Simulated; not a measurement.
Pariser-Parr-Pople SCF with singles CI, for the molecule Fc1cnsc1 (SMILES; centres numbered as the heavy atoms are written), step by step. Computed by a small Python program that keeps every step. Settings: charge = 0, gamma = MN, start = huckel, damping = 0, iteration cap = 68, excitations kept = 6. Command: `OMP_NUM_THREADS=1 python calculate.py 20634 20635 out.jsonl` (the two numbers bound the seeds that draw the settings). One thread of a shared host (Intel(R) Xeon(R) Processor @ 2.60GHz), about 0.01 s of CPU time with the checks. Later iterations appear only in the table of the cycle.

## PPP integrals

Centres (angstrom, eV; a flat drawing with bonds scaled to 1.40 angstrom):
```
centre          x          y  core charge z          W   gamma_rr
1F       2.159000   0.000000              2  39.000000  21.400000
2C       0.759000   0.000000              1  11.160000  11.130000
3C      -0.064000   1.133000              1  11.160000  11.130000
4N      -1.395000   0.700000              1  14.100000  12.300000
5S      -1.395000  -0.700000              2  22.000000  13.000000
6C      -0.064000  -1.133000              1  11.160000  11.130000
```

Resonance integrals (eV):
```
i  j       beta
1  2  -2.100000
2  3  -2.390000
3  4  -2.510000
4  5  -2.020000
5  6  -2.020000
6  2  -2.390000
```

Mataga-Nishimoto: gamma = 14.399645/(R + a), a = 2 x 14.399645/(gamma_rr + gamma_ss); H_rr = -W_r - sum_(s != r) z_s gamma_rs; H_rs = beta for bonds.

repulsion gamma_rs (eV), order 1F, 2C, 3C, 4N, 5S, 6C:
$$\begin{pmatrix}
21.400000 & 6.300946 & 4.259754 & 3.216462 & 3.229004 & 4.259754 \\
6.300946 & 11.130000 & 5.344818 & 4.121190 & 4.163681 & 5.344818 \\
4.259754 & 5.344818 & 11.130000 & 5.477600 & 4.163220 & 4.045107 \\
3.216462 & 4.121190 & 5.477600 & 12.300000 & 5.672922 & 4.120738 \\
3.229004 & 4.163681 & 4.163220 & 5.672922 & 13.000000 & 5.552920 \\
4.259754 & 5.344818 & 4.045107 & 4.120738 & 5.552920 & 11.130000
\end{pmatrix}$$

core matrix H (eV), order 1F, 2C, 3C, 4N, 5S, 6C:
$$\begin{pmatrix}
-63.494924 & -2.100000 & 0.000000 & 0.000000 & 0.000000 & 0.000000 \\
-2.100000 & -46.900078 & -2.390000 & 0.000000 & 0.000000 & -2.390000 \\
0.000000 & -2.390000 & -42.873472 & -2.510000 & 0.000000 & 0.000000 \\
0.000000 & 0.000000 & -2.510000 & -45.598295 & -2.020000 & 0.000000 \\
0.000000 & 0.000000 & 0.000000 & -2.020000 & -48.010751 & -2.020000 \\
0.000000 & -2.390000 & 0.000000 & 0.000000 & -2.020000 & -44.296011
\end{pmatrix}$$

## Starting guess

pi electrons, sum of z_r less the charge = 8

Orbitals of the Hueckel matrix of the beta values.

P at the start, order 1F, 2C, 3C, 4N, 5S, 6C:
$$\begin{pmatrix}
1.789091 & 0.428526 & -0.266862 & 0.071615 & 0.134559 & -0.315041 \\
0.428526 & 1.126830 & 0.573300 & -0.189531 & -0.234152 & 0.617136 \\
-0.266862 & 0.573300 & 1.274062 & 0.640444 & -0.319897 & -0.111798 \\
0.071615 & -0.189531 & 0.640444 & 1.197085 & 0.648402 & -0.299187 \\
0.134559 & -0.234152 & -0.319897 & 0.648402 & 1.295394 & 0.563072 \\
-0.315041 & 0.617136 & -0.111798 & -0.299187 & 0.563072 & 1.317539
\end{pmatrix}$$

## Iteration 1: Fock matrix

F_rr = H_rr + P_rr gamma_rr / 2 + sum_(s != r) P_ss gamma_rs; F_rs = H_rs - P_rs gamma_rs / 2; E = tr P (H + F) / 2 + core repulsion sum_(r<s) z_r z_s gamma_rs.

F (eV), order 1F, 2C, 3C, 4N, 5S, 6C:
$$\begin{pmatrix}
-18.178766 & -3.450059 & 0.568384 & -0.115174 & -0.217246 & 0.670998 \\
-3.450059 & -5.177652 & -3.922093 & 0.390547 & 0.487468 & -4.039240 \\
0.568384 & -3.922093 & -4.859785 & -4.264048 & 0.665900 & 0.226117 \\
-0.115174 & 0.390547 & -4.264048 & -8.081101 & -3.859168 & 0.616435 \\
-0.217246 & 0.487468 & 0.665900 & -3.859168 & -9.710594 & -3.583346 \\
0.670998 & -4.039240 & 0.226117 & 0.616435 & -3.583346 & -6.040313
\end{pmatrix}$$

pi energy = -141.217297 eV

## Iteration 1: orbitals and new P

Diagonalise F (the basis is taken as orthonormal) and form P = 2 sum c c over the lowest orbitals.

orbital energies (eV): [-19.068171, -14.281406, -9.903371, -9.561785, -0.811923, 1.578446]

P after iteration 1, order 1F, 2C, 3C, 4N, 5S, 6C:
$$\begin{pmatrix}
1.952032 & 0.212701 & -0.131228 & 0.019385 & 0.059086 & -0.165246 \\
0.212701 & 1.055476 & 0.611354 & -0.115989 & -0.238546 & 0.712439 \\
-0.131228 & 0.611354 & 1.005928 & 0.700379 & -0.343869 & -0.014625 \\
0.019385 & -0.115989 & 0.700379 & 1.332302 & 0.491408 & -0.379121 \\
0.059086 & -0.238546 & -0.343869 & 0.491408 & 1.524835 & 0.551747 \\
-0.165246 & 0.712439 & -0.014625 & -0.379121 & 0.551747 & 1.129427
\end{pmatrix}$$

## Iteration 2: Fock matrix

As before.

F (eV), order 1F, 2C, 3C, 4N, 5S, 6C:
$$\begin{pmatrix}
-17.652603 & -2.770109 & 0.279499 & -0.031175 & -0.095395 & 0.351955 \\
-2.770109 & -5.474028 & -4.023787 & 0.239007 & 0.496614 & -4.293929 \\
0.279499 & -4.023787 & -5.104286 & -4.428199 & 0.715801 & 0.029580 \\
-0.031175 & 0.239007 & -4.428199 & -7.961770 & -3.413860 & 0.781130 \\
-0.095395 & 0.496614 & 0.715801 & -3.413860 & -9.383976 & -3.551905 \\
0.351955 & -4.293929 & 0.029580 & 0.781130 & -3.551905 & -6.027806
\end{pmatrix}$$

pi energy = -143.391684 eV

## Iteration 2: orbitals and new P

As before.

orbital energies (eV): [-18.325735, -13.913491, -10.169078, -9.805666, -0.668188, 1.277688]

P after iteration 2, order 1F, 2C, 3C, 4N, 5S, 6C:
$$\begin{pmatrix}
1.971723 & 0.162616 & -0.100258 & 0.015598 & 0.046258 & -0.129906 \\
0.162616 & 1.063410 & 0.607175 & -0.120125 & -0.243020 & 0.726213 \\
-0.100258 & 0.607175 & 0.982061 & 0.713760 & -0.333807 & -0.009208 \\
0.015598 & -0.120125 & 0.713760 & 1.336927 & 0.469287 & -0.376993 \\
0.046258 & -0.243020 & -0.333807 & 0.469287 & 1.550237 & 0.551710 \\
-0.129906 & 0.726213 & -0.009208 & -0.376993 & 0.551710 & 1.095642
\end{pmatrix}$$

## Convergence

Stop when output and input P, before any damping, agree to 1e-7.

Course of the cycle:
```
iteration         E (eV)  largest |P(out) - P(in)|
1          -141.21729672                  2.68e-01
2          -143.39168371                  5.01e-02
3          -143.46482598                  1.26e-02
4          -143.46983504                  3.24e-03
5          -143.47026805                  8.76e-04
6          -143.47031547                  4.00e-04
7          -143.47032205                  1.83e-04
8          -143.47032315                  8.38e-05
9          -143.47032335                  3.82e-05
10         -143.47032339                  1.75e-05
11         -143.47032340                  7.97e-06
12         -143.47032340                  3.64e-06
13         -143.47032340                  1.66e-06
14         -143.47032340                  7.62e-07
15         -143.47032340                  3.49e-07
16         -143.47032340                  1.60e-07
17         -143.47032340                  7.32e-08
```

Converged in 17 iterations.

## Converged orbitals

Charges are z - P_rr.

orbital energies (eV): [-18.111690, -13.897848, -10.212964, -9.822003, -0.690745, 1.246723]

coefficients, order 1F, 2C, 3C, 4N, 5S, 6C:
$$\begin{pmatrix}
0.964435 & -0.151710 & -0.016526 & -0.187548 & 0.036066 & -0.100507 \\
0.240728 & 0.254189 & 0.050691 & 0.639487 & -0.204923 & 0.651100 \\
0.068950 & 0.349533 & 0.540416 & 0.261624 & -0.406927 & -0.589055 \\
0.030816 & 0.543877 & 0.488984 & -0.363314 & 0.515675 & 0.257342 \\
0.029400 & 0.602037 & -0.501868 & -0.404947 & -0.467901 & 0.043628 \\
0.073129 & 0.363246 & -0.462744 & 0.437556 & 0.553411 & -0.388397
\end{pmatrix}$$

pi charges: 1F 0.022805, 2C -0.068151, 3C 0.025152, 4N -0.335709, 5S 0.441669, 6C -0.085766

## Singles CI, singlets

Over the 6 single excitations with the smallest orbital gaps: A = (e_a - e_i) delta + 2 (ia|jb) - (ij|ab), with (pq|rs) = sum c_mp c_mq gamma_mn c_nr c_ns. f = 2/3 w |mu|^2 in atomic units, mu = sqrt2 sum c_ia sum_m c_mi c_ma R_m.

singlet CI matrix (eV), order 4>5, 3>5, 4>6, 3>6, 2>5, 2>6:
$$\begin{pmatrix}
5.757505 & -0.103287 & -0.242281 & 0.667657 & -0.054572 & -0.102998 \\
-0.103287 & 6.387565 & -0.429248 & 0.238705 & 0.069143 & 0.323494 \\
-0.242281 & -0.429248 & 7.576577 & -0.001376 & -0.142163 & 0.195187 \\
0.667657 & 0.238705 & -0.001376 & 7.675121 & 0.219349 & 0.144453 \\
-0.054572 & 0.069143 & -0.142163 & 0.219349 & 9.247870 & 0.063351 \\
-0.102998 & 0.323494 & 0.195187 & 0.144453 & 0.063351 & 10.925160
\end{pmatrix}$$

singlet excitation energies (eV): [5.461733, 6.269775, 7.652082, 7.924169, 9.293488, 10.968550]

oscillator strengths: [0.218430, 0.258112, 0.514841, 0.718949, 0.044387, 0.011118]

## Singles CI, triplets

Over the 6 single excitations with the smallest orbital gaps: A = (e_a - e_i) delta - (ij|ab), with (pq|rs) = sum c_mp c_mq gamma_mn c_nr c_ns.

triplet CI matrix (eV), order 4>5, 3>5, 4>6, 3>6, 2>5, 2>6:
$$\begin{pmatrix}
3.251574 & 0.174560 & 0.463950 & -0.257284 & 0.548173 & 0.483834 \\
0.174560 & 3.047977 & -0.257284 & -0.390735 & 0.233475 & -1.049989 \\
0.463950 & -0.257284 & 4.738801 & -0.128366 & 0.483834 & -0.854774 \\
-0.257284 & -0.390735 & -0.128366 & 5.780144 & -1.049989 & -0.519487 \\
0.548173 & 0.233475 & 0.483834 & -1.049989 & 6.688887 & -0.222072 \\
0.483834 & -1.049989 & -0.854774 & -0.519487 & -0.222072 & 9.762107
\end{pmatrix}$$

triplet excitation energies (eV): [2.555090, 3.202591, 4.668057, 5.124016, 7.596199, 10.123536]
